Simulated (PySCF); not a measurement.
**1,2-dimethoxyethane (C₄H₁₀O₂): runs on many settings**

Aim: see how 1,2-dimethoxyethane (C₄H₁₀O₂) (`COCCOC`) answers to the choice of functional, basis, grid and SCF options, and what happens with inputs that are wrong on purpose.

Programs: PySCF 2.14.0, with density-fitted response routines of our own. Each step states its level of theory. These are calculated values for one molecule in the gas phase, unless marked as measured. Atoms are numbered from 0 throughout.

### 1 The starting structure

16 atoms, charge 0, multiplicity 1; geometry from: GFN2-xTB.

Bonds of the start (Å): C0–O1 1.40, O1–C2 1.41, C2–C3 1.53, C3–O4 1.40, O4–C5 1.41, C0–H6 1.09, C0–H7 1.10, C0–H8 1.10, C2–H9 1.10, C2–H10 1.10, C3–H11 1.10, C3–H12 1.09, C5–H13 1.10, C5–H14 1.10, C5–H15 1.09.

### 2 Ultraviolet spectrum: KT2/6-311G**

The job: settings as JSON, then the geometry in Å.

```
{"job": {"kind": "uv", "xc": "KT2", "basis": "6-311G**", "nstates": 25, "ntriplets": 2, "tda": false}, "charge": 0, "multiplicity": 1}
C      2.757901    -0.002676    -0.024689
O      1.601824    -0.666943     0.416680
C      0.449953     0.140051     0.361491
C     -0.726971    -0.686483     0.893468
O     -1.910407     0.051764     1.059896
C     -2.574193     0.379994    -0.136344
H      3.576658    -0.713916     0.061213
H      2.970729     0.879078     0.592805
H      2.660218     0.317408    -1.070083
H      0.573849     1.039964     0.984420
H      0.265539     0.462497    -0.675860
H     -0.890593    -1.547056     0.229266
H     -0.464696    -1.056873     1.887006
H     -2.739943    -0.511035    -0.753821
H     -2.023050     1.121601    -0.724585
H     -3.534418     0.801567     0.155211
```

With the program's defaults for keys left out, this is: TDDFT KT2/6-311G**, vertical, gas phase, core orbitals frozen in the response.

On the command line:

```sh
$ OMP_NUM_THREADS=1 python probes_run.py task.json out
```

This one command runs all jobs of the session in turn.

Output:

```text
coarse grid: 12720 points
cycle   1  E = -313.6997216596  dE =  5.201e-01  |g| = 8.963e-01  |ddm| = 2.825e+00
cycle   2  E = -313.2500611521  dE =  4.497e-01  |g| = 1.732e+00  |ddm| = 2.724e+00
cycle   3  E = -313.8495663054  dE = -5.995e-01  |g| = 1.450e-01  |ddm| = 2.131e+00
cycle   4  E = -313.8529987931  dE = -3.432e-03  |g| = 7.198e-02  |ddm| = 1.326e-01
cycle   5  E = -313.8542239889  dE = -1.225e-03  |g| = 1.386e-02  |ddm| = 6.118e-02
cycle   6  E = -313.8542557604  dE = -3.177e-05  |g| = 7.068e-03  |ddm| = 1.369e-02
cycle   7  E = -313.8542650202  dE = -9.260e-06  |g| = 1.279e-03  |ddm| = 6.198e-03
final grid: 120968 points
cycle   8  E = -313.8599419441  dE = -4.015e-04  |g| = 1.790e-02  |ddm| = 4.362e-02
cycle   9  E = -313.8598930554  dE =  4.889e-05  |g| = 2.065e-02  |ddm| = 2.970e-02
cycle  10  E = -313.8599999911  dE = -1.069e-04  |g| = 2.603e-03  |ddm| = 2.024e-02
cycle  11  E = -313.8600010291  dE = -1.038e-06  |g| = 1.732e-03  |ddm| = 3.157e-03
cycle  12  E = -313.8600015875  dE = -5.584e-07  |g| = 1.302e-04  |ddm| = 1.148e-03
cycle  13  E = -313.8600015908  dE = -3.358e-09  |g| = 5.308e-05  |ddm| = 1.355e-04
cycle  14  E = -313.8600015914  dE = -5.831e-10  |g| = 9.889e-06  |ddm| = 3.999e-05
converged SCF energy = -313.8600015914

Static polarisability (au): isotropic 58.089, principal 50.111 52.764 71.392

Singlet excitations
state   eV       nm        f      main configurations
  1   6.4432    192.4   0.01135   H->L 1.00
  2   6.6185    187.3   0.01219   H->L+1 0.77, H-1->L 0.22
  3   6.6553    186.3   0.01783   H-1->L 0.78, H->L+1 0.22
  4   6.8306    181.5   0.01876   H-1->L+1 0.99
  5   7.4322    166.8   0.01309   H->L+2 0.98
  6   7.6013    163.1   0.01270   H-1->L+2 0.58, H->L+3 0.40
  7   7.6576    161.9   0.00806   H->L+3 0.58, H-1->L+2 0.38
  8   7.7494    160.0   0.00826   H->L+4 0.94
  9   7.8463    158.0   0.00903   H-1->L+3 0.94
 10   7.9416    156.1   0.03791   H-1->L+4 0.75, H-2->L 0.21
 11   7.9635    155.7   0.00563   H->L+5 0.93
 12   7.9988    155.0   0.03114   H-2->L 0.76, H-1->L+4 0.18
 13   8.1504    152.1   0.00205   H-1->L+5 0.77, H-2->L+1 0.22
 14   8.1787    151.6   0.01357   H-2->L+1 0.74, H-1->L+5 0.22
 15   8.4276    147.1   0.02469   H-3->L 0.79, H->L+6 0.11
 16   8.4694    146.4   0.02003   H->L+6 0.86
 17   8.5627    144.8   0.02020   H->L+7 0.86
 18   8.5794    144.5   0.03192   H-3->L+1 0.96
 19   8.6939    142.6   0.02788   H-1->L+6 0.76, H-1->L+7 0.12
 20   8.7132    142.3   0.00395   H->L+8 0.66, H-1->L+7 0.32
 21   8.7893    141.1   0.00211   H-1->L+7 0.53, H->L+8 0.27, H-1->L+6 0.11
 22   8.9305    138.8   0.02067   H-1->L+8 0.92
 23   8.9654    138.3   0.00805   H-2->L+2 0.94
 24   9.1745    135.1   0.01866   H-2->L+3 0.98
 25   9.1844    135.0   0.01992   H->L+9 0.93

Triplet excitations (Tamm-Dancoff, eV): 6.3088 6.3983
```

Run time: 1.7 min. Hardware: 1 thread, shared host.

The orbitals next to the gap, with their largest atomic shares:

```tsv
orbital	eV	atoms
HOMO−3	-7.76	O1 52 %, C0 11 %, C2 8 %
HOMO−2	-7.36	O4 47 %, C3 12 %, C5 8 %
HOMO−1	-6.03	O1 44 %, O4 22 %, C2 6 %
HOMO	-5.84	O4 42 %, O1 24 %, C2 7 %
LUMO	0.58	H10 20 %, H14 11 %, H9 10 %
LUMO+1	0.73	C2 10 %, C0 10 %, H7 9 %
LUMO+2	1.50	C0 15 %, H6 11 %, C3 11 %
```

With each of the 25 states as a Gaussian band of 0.4 eV half-width at 1/e, the curve within the window shown has maxima at 186 nm (ε 2,200), 145 nm (ε 6,200) L/(mol cm). Beyond the last state computed it falls off for lack of states. The curve at chosen wavelengths:

```tsv
nm	ε (L/mol/cm)
131	1102
134	2377
137	3715
141	5349
144	6123
147	6135
150	5762
154	5440
157	5099
160	4378
163	3396
167	2166
170	1556
173	1304
176	1386
180	1794
183	2087
186	2204
189	2094
193	1672
196	1268
199	884
202	571
206	285
209	157
212	82
```

Further results of this job:

```tsv
property	computed
dipole moment (D)	1.66
polarisability (Å³)	8.61
HOMO–LUMO gap (eV)	6.42
−ε(HOMO) (eV)	5.84
```

### 3 NMR shieldings: PBE0/pcSseg-1

The job: settings as JSON, then the geometry in Å.

```
{"job": {"kind": "nmr", "xc": "PBE0", "basis": "pcSseg-1", "pop": false, "scf": {"guess": "random", "max_cycle": 60}}, "charge": 0, "multiplicity": 1}
C      2.840638    -0.002756    -0.025430
O      1.649879    -0.686951     0.429180
C      0.463452     0.144253     0.372336
C     -0.748780    -0.707077     0.920272
O     -1.967719     0.053317     1.091693
C     -2.651419     0.391394    -0.140434
H      3.683958    -0.735333     0.063049
H      3.059851     0.905450     0.610589
H      2.740025     0.326930    -1.102185
H      0.591064     1.071163     1.013953
H      0.273505     0.476372    -0.696136
H     -0.917311    -1.593468     0.236144
H     -0.478637    -1.088579     1.943616
H     -2.822141    -0.526366    -0.776436
H     -2.083742     1.155249    -0.746323
H     -3.640451     0.825614     0.159867
```

Method: GIAO PBE0/pcSseg-1 NMR shielding, non-relativistic, gas phase.

Output:

```text
start from random orthonormal orbitals
final grid: 120968 points
cycle   1  E = -265.9411028440  dE = -2.105e+02  |g| = 1.471e+01  |ddm| = 8.323e+01
cycle   2  E = -206.3298255335  dE =  5.961e+01  |g| = 1.061e+01  |ddm| = 7.362e+01
cycle   3  E = -260.8398455708  dE = -5.451e+01  |g| = 1.031e+01  |ddm| = 7.371e+01
cycle   4  E = -290.0665620094  dE = -2.923e+01  |g| = 7.653e+00  |ddm| = 9.531e+00
cycle   5  E = -306.1419016992  dE = -1.608e+01  |g| = 3.253e+00  |ddm| = 6.795e+00
cycle   6  E = -307.7594065432  dE = -1.618e+00  |g| = 1.739e+00  |ddm| = 3.252e+00
cycle   7  E = -308.3976365414  dE = -6.382e-01  |g| = 4.854e-01  |ddm| = 1.319e+00
cycle   8  E = -308.4387559459  dE = -4.112e-02  |g| = 2.226e-01  |ddm| = 4.798e-01
cycle   9  E = -308.4481433161  dE = -9.387e-03  |g| = 8.554e-02  |ddm| = 1.972e-01
cycle  10  E = -308.4495259310  dE = -1.383e-03  |g| = 2.729e-02  |ddm| = 6.686e-02
cycle  11  E = -308.4496597780  dE = -1.338e-04  |g| = 7.440e-03  |ddm| = 2.041e-02
cycle  12  E = -308.4496730537  dE = -1.328e-05  |g| = 1.193e-03  |ddm| = 6.398e-03
cycle  13  E = -308.4496733399  dE = -2.861e-07  |g| = 5.278e-04  |ddm| = 1.328e-03
cycle  14  E = -308.4496733921  dE = -5.225e-08  |g| = 1.916e-04  |ddm| = 5.240e-04
cycle  15  E = -308.4496733996  dE = -7.488e-09  |g| = 1.712e-05  |ddm| = 1.490e-04
cycle  16  E = -308.4496733997  dE = -6.878e-11  |g| = 5.317e-06  |ddm| = 1.943e-05
converged SCF energy = -308.4496733997

GIAO shielding tensors (ppm)
atom      isotropic    diamagn.    paramagn.     s11        s22        s33       span
  0 C      116.229     243.209    -126.981     85.059     87.713    175.915     90.856
  1 O      295.166     395.838    -100.673    269.622    291.236    324.638     55.016
  2 C      103.569     249.660    -146.091     69.175     86.625    154.908     85.733
  3 C      103.206     246.018    -142.812     72.058     82.961    154.598     82.540
  4 O      291.096     392.404    -101.309    264.061    282.964    326.263     62.202
  5 C      117.509     245.332    -127.823     81.623     96.097    174.809     93.186
  6 H       26.935      26.629       0.307     23.361     24.507     32.937      9.576
  7 H       27.447      27.653      -0.206     24.184     25.202     32.955      8.770
  8 H       27.483      28.417      -0.933     24.232     25.297     32.921      8.689
  9 H       27.454      31.523      -4.069     24.528     27.460     30.374      5.846
 10 H       27.026      32.816      -5.790     23.354     26.908     30.816      7.462
 11 H       27.339      30.552      -3.213     23.749     28.191     30.077      6.328
 12 H       26.766      29.018      -2.252     22.660     27.238     30.399      7.739
 13 H       27.705      28.438      -0.734     24.765     25.528     32.821      8.057
 14 H       27.334      30.023      -2.689     23.276     26.096     32.628      9.352
 15 H       27.027      26.723       0.304     23.525     24.721     32.835      9.310
```

Run time: 57 s. Hardware: 1 thread, shared host.

All coordinates were scaled by 1.03, so these values belong to a distorted geometry and are kept out of the summary.

### 4 Shielding tensors: BHandHLYP/6-31G-J

The job: settings as JSON, then the geometry in Å.

```
{"job": {"kind": "nmr", "xc": "BHandHLYP", "basis": "6-31G-J", "pop": false}, "charge": 0, "multiplicity": 1}
C      2.757901    -0.002676    -0.024689
O      1.601824    -0.666943     0.416680
C      0.449953     0.140051     0.361491
C     -0.726971    -0.686483     0.893468
O     -1.910407     0.051764     1.059896
C     -2.574193     0.379994    -0.136344
H      3.576658    -0.713916     0.061213
H      2.970729     0.879078     0.592805
H      2.660218     0.317408    -1.070083
H      0.573849     1.039964     0.984420
H      0.265539     0.462497    -0.675860
H     -0.890593    -1.547056     0.229266
H     -0.464696    -1.056873     1.887006
H     -2.739943    -0.511035    -0.753821
H     -2.023050     1.121601    -0.724585
H     -3.534418     0.801567     0.155211
```

Level: GIAO BHandHLYP/6-31G-J NMR shielding, non-relativistic, gas phase.

Output:

```text
coarse grid: 12720 points
cycle   1  E = -308.5574313462  dE =  8.133e-01  |g| = 6.433e-01  |ddm| = 3.304e+00
cycle   2  E = -308.5429120520  dE =  1.452e-02  |g| = 7.500e-01  |ddm| = 1.206e+00
cycle   3  E = -308.6420438313  dE = -9.913e-02  |g| = 2.045e-02  |ddm| = 6.322e-01
cycle   4  E = -308.6421907416  dE = -1.469e-04  |g| = 4.703e-03  |ddm| = 3.626e-02
cycle   5  E = -308.6421961734  dE = -5.432e-06  |g| = 2.179e-03  |ddm| = 6.885e-03
final grid: 120968 points
cycle   6  E = -308.6110376177  dE = -4.199e-05  |g| = 2.897e-03  |ddm| = 1.572e-02
cycle   7  E = -308.6110381804  dE = -5.627e-07  |g| = 2.242e-03  |ddm| = 4.122e-03
cycle   8  E = -308.6110392562  dE = -1.076e-06  |g| = 3.518e-04  |ddm| = 1.828e-03
cycle   9  E = -308.6110392740  dE = -1.785e-08  |g| = 1.532e-04  |ddm| = 3.649e-04
cycle  10  E = -308.6110392787  dE = -4.668e-09  |g| = 1.141e-05  |ddm| = 1.555e-04
cycle  11  E = -308.6110392787  dE = -3.843e-11  |g| = 7.181e-06  |ddm| = 2.618e-05
converged SCF energy = -308.6110392787

GIAO shielding tensors (ppm)
atom      isotropic    diamagn.    paramagn.     s11        s22        s33       span
  0 C      133.200     240.703    -107.503    103.979    107.540    188.083     84.104
  1 O      324.245     395.908     -71.662    308.489    325.874    338.373     29.884
  2 C      122.246     243.381    -121.135     87.925    105.127    173.686     85.761
  3 C      122.231     240.105    -117.874     90.109    103.401    173.182     83.073
  4 O      323.141     395.122     -71.981    296.986    320.893    351.543     54.557
  5 C      134.766     242.536    -107.770    100.395    117.193    186.709     86.314
  6 H       29.194      28.978       0.217     24.917     26.874     35.792     10.875
  7 H       29.881      28.350       1.531     26.200     27.770     35.673      9.473
  8 H       29.949      27.998       1.950     26.249     27.990     35.607      9.358
  9 H       29.822      30.763      -0.941     26.169     30.373     32.924      6.754
 10 H       29.529      30.291      -0.761     25.200     29.723     33.665      8.465
 11 H       29.699      29.736      -0.036     25.594     30.785     32.720      7.126
 12 H       28.806      30.214      -1.409     24.042     29.353     33.022      8.979
 13 H       30.169      28.647       1.522     27.007     27.917     35.583      8.576
 14 H       29.762      28.527       1.235     25.181     28.883     35.223     10.043
 15 H       29.281      29.535      -0.254     25.131     27.083     35.628     10.497
```

Run time: 29 s. Hardware: 1 thread, shared host.

Shifts follow as δ = σ(reference) − σ, with reference shieldings (ppm) from runs at the same level and on the same kind of geometry: ¹⁷O H2O 312.5. The references are single molecules in the gas phase, so shifts against H2O, NH3, PH3, H3PO4 or CFCl3 are not on the usual liquid scales and can be off by tens of ppm. Atoms listed in one row are averaged.

```tsv
atoms	environment	σ (ppm)	δ (ppm)
C2, C3	sp3 CH2 bonded to O	122.2	–
C0, C5	methyl carbon bonded to O	134.0	–
H9, H10, H11, H12	hydrogen on an sp3 CH2 bonded to O	29.46	–
H6, H7, H8, H13, H14, H15	hydrogen on a methyl carbon bonded to O	29.71	–
O1, O4	ether oxygen	323.7	-11.2
```

(Continued in part 2 of 2.)
